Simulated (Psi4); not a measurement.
# Si2H6 (disilane): wB97X-V/aug-cc-pVDZ

What is the energy change on altering one bond length of Si2H6 (disilane) at wB97X-V/aug-cc-pVDZ? 

The results are computed with Psi4 1.11.

## (1) Starting point

Si2H6: 8 atoms, total charge 0, spin state singlet. As SMILES, `[SiH3][SiH3]`. Geometry: relaxed at PBE0-D4/def2-TZVP.

Bond lengths: Si1–Si2 2.338 Å, Si1–H3 1.488 Å, Si1–H4 1.488 Å, Si1–H5 1.488 Å, Si2–H6 1.488 Å, Si2–H7 1.488 Å, Si2–H8 1.488 Å. Some angles: Si1–Si2–H6 110.3°, Si1–Si2–H7 110.3°, Si1–Si2–H8 110.3°, Si2–Si1–H3 110.3°, Si2–Si1–H4 110.3°, Si2–Si1–H5 110.3°, H6–Si2–H7 108.7°, H6–Si2–H8 108.7°, H7–Si2–H8 108.7°, H3–Si1–H4 108.7°.

## (2) The energy at wB97X-V/aug-cc-pVDZ

h6si2.xyz reads:

```xyz
8
H6Si2
Si    -0.340500     0.490200    -1.004900
Si     0.363500    -0.504400     0.991000
H      0.833900     0.948200    -1.794900
H     -1.112900    -0.483900    -1.821900
H     -1.208000     1.664100    -0.717900
H      1.139000     0.468600     1.806300
H      1.228100    -1.680500     0.704000
H     -0.811000    -0.959200     1.782600
```

run.py reads:

```python
import numpy as np
from ase.calculators.psi4 import Psi4
from ase.io import read

atoms = read('h6si2.xyz')
calc = Psi4(atoms=atoms, method='wb97x-v', basis='aug-cc-pVDZ', memory='1600MB', num_threads=1, charge=0, multiplicity=1, label='calc')
calc.psi4.set_options({'puream': True, 'e_convergence': 1e-09, 'd_convergence': 1e-08, 'scf_type': 'pk', 'dft_radial_points': 99, 'dft_spherical_points': 590})
atoms.calc = calc

print(f'energy: {atoms.get_potential_energy():.6f} eV')
```

Command:

```sh
$ python run.py
```

calc.dat:

```text
[...]
  Running in c1 symmetry.
[...]
  Nuclear repulsion =   90.773081159957201
[...]
  Multiplicity = 1
[...]
  Nalpha       = 17
  Nbeta        = 17
[...]
    Number of basis functions: 108
[...]
   @RKS iter   1:  -582.44397089437939   -5.84455e-01   1.57207e-03 ADIIS/DIIS
[...]
   @RKS iter   9:  -582.47458098218044   -4.88853e-12   1.81036e-09 DIIS
[...]
    Orbital Energies [Eh]
    ---------------------
    Doubly Occupied:
       1A    -66.153997     2A    -66.153994     3A     -5.394678
       4A     -5.394648     5A     -3.744658     6A     -3.744479
       7A     -3.744478     8A     -3.744419     9A     -3.744419
      10A     -3.744088    11A     -0.699615    12A     -0.628098
      13A     -0.469586    14A     -0.469578    15A     -0.440239
      16A     -0.440230    17A     -0.392007
[...]
  @RKS Final Energy:  -582.47458098218044
   => Energetics <=
    Nuclear Repulsion Energy =             90.7730811599572007
    One-Electron Energy =                -986.3339375566015406
    Two-Electron Energy =                 345.4001048727280931
    DFT Exchange-Correlation Energy =     -32.4542002398381868
    Empirical Dispersion Energy =           0.0000000000000000
    VV10 Nonlocal Energy =                  0.1403707815740865
    Total Energy =                       -582.4745809821803277
[...]
 Multipole Moments:
 ------------------------------------------------------------------------------------
     Multipole            Electronic (a.u.)      Nuclear  (a.u.)        Total (a.u.)
 ------------------------------------------------------------------------------------
 L = 1.  Multiply by 2.5417464519 to convert [e a0] to [Debye]
 Dipole X            :         -0.0001265            0.0000845           -0.0000420
 Dipole Y            :          0.0001302           -0.0000845            0.0000457
 Dipole Z            :          0.0001341           -0.0000845            0.0000495
 Magnitude           :                                                    0.0000794
[...]
```

Standard output:

```text
energy: -15849.940672 eV
```

It took 3.5 min on 1 thread of Intel Xeon Platinum 8259CL at 2.50GHz (Skylake/Cascade Lake), shared host; peak memory 0.85 GiB.

## (3) The distorted shape

h6si2.py reads:

```python
import psi4

psi4.set_memory('1600 MB')
psi4.set_num_threads(1)
psi4.core.set_output_file('h6si2.out', False)

m = psi4.geometry("""
0 1
Si    -0.15163540     0.26081811    -2.06169687
Si     1.17873179    -1.61870349     1.71000750
H      2.06765896     1.12631268    -3.55458051
H     -1.61125986    -1.57996411    -3.60560311
H     -2.28278916     3.14469324    -1.35663438
H      2.64421440     0.22000003     3.25070121
H      2.81258900    -3.84121039     1.16765610
H     -1.04075155    -2.47815094     3.20591470
units bohr
symmetry c1
""")

options = {'basis': 'aug-cc-pVDZ', 'puream': True, 'e_convergence': 1e-09, 'd_convergence': 1e-08, 'scf_type': 'pk', 'dft_radial_points': 99, 'dft_spherical_points': 590}
psi4.set_options(options)

e = psi4.energy('wb97x-v', molecule=m)
print(f'wb97x-v energy: {e:.10f} Eh')
```

Command:

```sh
$ python h6si2.py
```

h6si2.out:

```text
[...]
  Running in c1 symmetry.
[...]
  Nuclear repulsion =   89.313734279271912
[...]
  Multiplicity = 1
[...]
  Nalpha       = 17
  Nbeta        = 17
[...]
    Number of basis functions: 108
[...]
   @RKS iter   1:  -582.40420620087389   -6.59409e-01   1.59373e-03 ADIIS/DIIS
[...]
   @RKS iter   9:  -582.43876700766555   -7.08269e-11   9.88644e-09 DIIS
[...]
    Orbital Energies [Eh]
    ---------------------
    Doubly Occupied:
       1A    -66.181758     2A    -66.159628     3A     -5.416830
       4A     -5.400126     5A     -3.767817     6A     -3.766381
       7A     -3.766258     8A     -3.749992     9A     -3.749865
      10A     -3.749820    11A     -0.699059    12A     -0.623271
      13A     -0.475031    14A     -0.463724    15A     -0.445448
      16A     -0.414641    17A     -0.388625
[...]
  @RKS Final Energy:  -582.43876700766555
   => Energetics <=
    Nuclear Repulsion Energy =             89.3137342792719124
    One-Electron Energy =                -983.1522483835318553
    Two-Electron Energy =                 343.6512333114758349
    DFT Exchange-Correlation Energy =     -32.3918298606641883
    Empirical Dispersion Energy =           0.0000000000000000
    VV10 Nonlocal Energy =                  0.1403436457827675
    Total Energy =                       -582.4387670076655468
[...]
 Multipole Moments:
 ------------------------------------------------------------------------------------
     Multipole            Electronic (a.u.)      Nuclear  (a.u.)        Total (a.u.)
 ------------------------------------------------------------------------------------
 L = 1.  Multiply by 2.5417464519 to convert [e a0] to [Debye]
 Dipole X            :          0.3930315           -0.2199191            0.1731123
 Dipole Y            :         -0.5328144            0.2976243           -0.2351900
 Dipole Z            :         -0.0823415            0.0727008           -0.0096406
 Magnitude           :                                                    0.2921903
[...]
```

The script printed:

```text
wb97x-v energy: -582.4387670077 Eh
```

Wall time 3.5 min (1 thread of Intel Xeon Platinum 8259CL at 2.50GHz (Skylake/Cascade Lake), shared host); peak memory 0.8 GiB.

## (4) Results

At wB97X-V/aug-cc-pVDZ:

```
                                                          quantity          value
                                         first shape: total energy  -582.47458 Eh
                                        first shape: dipole moment         0.00 D
                                          first shape: HOMO energy      -10.67 eV
                                          first shape: LUMO energy        1.01 eV
                                        first shape: HOMO–LUMO gap       11.67 eV
                                     distorted shape: total energy  -582.43877 Eh
                                    distorted shape: dipole moment         0.74 D
                                      distorted shape: HOMO energy      -10.58 eV
                                      distorted shape: LUMO energy        0.78 eV
                                    distorted shape: HOMO–LUMO gap       11.36 eV
energy change with the Si1–H5 bond stretched from 1.488 to 1.934 Å       0.975 eV
```

In words: With the Si1–H5 bond stretched from 1.488 to 1.934 Å the energy rises by 0.97 eV (22.5 kcal/mol). The first shape isn't relaxed at this level, so the change isn't measured from a minimum.
